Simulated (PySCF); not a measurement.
**Checking a proposed structure**

A compound C$_{5}$H$_{6}$O gives the data below (simulated from a calculation) and was assigned the structure `C#C/C=C/OC`.

¹³C{¹H} NMR (computed): δ 139.4 (CH), 136.2 (CH), 120.4 (C), 110.1 (CH), 12.6 (CH3).

¹H NMR (400 MHz, computed): δ 7.42 (dd, J = 2.2, 1.5 Hz, 1H), 7.27 (quint, J = 1.5 Hz, 1H), 6.35 (d, J = 2.2 Hz, 1H), 2.14 (d, J = 1.5 Hz, 3H).

Non-relativistic, no solvent, fast rotation and ring inversion assumed for equivalent nuclei, one computed conformer. J: B3LYP/pcJ-1 (without the spin–dipole term); GIAO KT3/pcSseg-2 shieldings; structure optimised with PBE0-D3(BJ)/def2-SVP; PySCF.

Chemical shifts δ = σref − σ; TMS for ¹H (σ = 31.35 ppm) and ¹³C (σ = 181.31 ppm), all at this level.

Question: Compare with the shifts computed for the proposed structure, pairing carbons in order of shift.

Answer: Atom-mapped SMILES (the numbers label the heavy atoms): `[CH:1]#[C:2]/[CH:3]=[CH:4]/[O:5][CH3:6]` (H(Xn): hydrogen on atom n).

| atom | computed for proposal | given list | difference |
| --- | --- | --- | --- |
| C4 | 159.7 | 139.4 | +20.3 |
| C3 | 80.6 | 136.2 | -55.6 |
| C2 | 77.3 | 120.4 | -43.1 |
| C1 | 73.7 | 110.1 | -36.4 |
| C6 | 55.7 | 12.6 | +43.1 |

The rms difference is 41.4 ppm and the largest -55.6 ppm at C3 (β carbon of an enol-ether or enamine type C=C). The proposal doesn't fit.

Question: Which isomer fits?

Answer: SMILES c1c(C)coc1.

1. Carbon types of the structure: 1 × C, 3 × CH, 1 × CH3, which accounts for all hydrogens.
2. δC 139.4, 136.2: aromatic CH next to the ring oxygen.
3. δC 120.4: substituted aromatic carbon.
4. δC 110.1: aromatic CH.
5. δC 12.6: methyl carbon on an aromatic ring; aliphatic region, no heteroatom directly attached.

This is the structure that produced the data.

Splittings below 1 Hz are ignored in the labels, and close J values are merged. Unscaled 3J(H,H) at this level run about 10 % above measured values. Shifts are as computed, not scaled to solution data. Of 1211 compounds with measured shifts, 218 miss one by over three times the rms of a fit or turn the order of signals round; such compounds aren't used in these exercises.

Wall-clock times with 12 atoms in the input: B3LYP/pcJ-1 indirect spin-spin coupling, 32 s; KT3/pcSseg-2 NMR shielding (2 runs), 54 to 99 s each. They ran on one thread (processor not recorded). Each time covers all that its run computed.
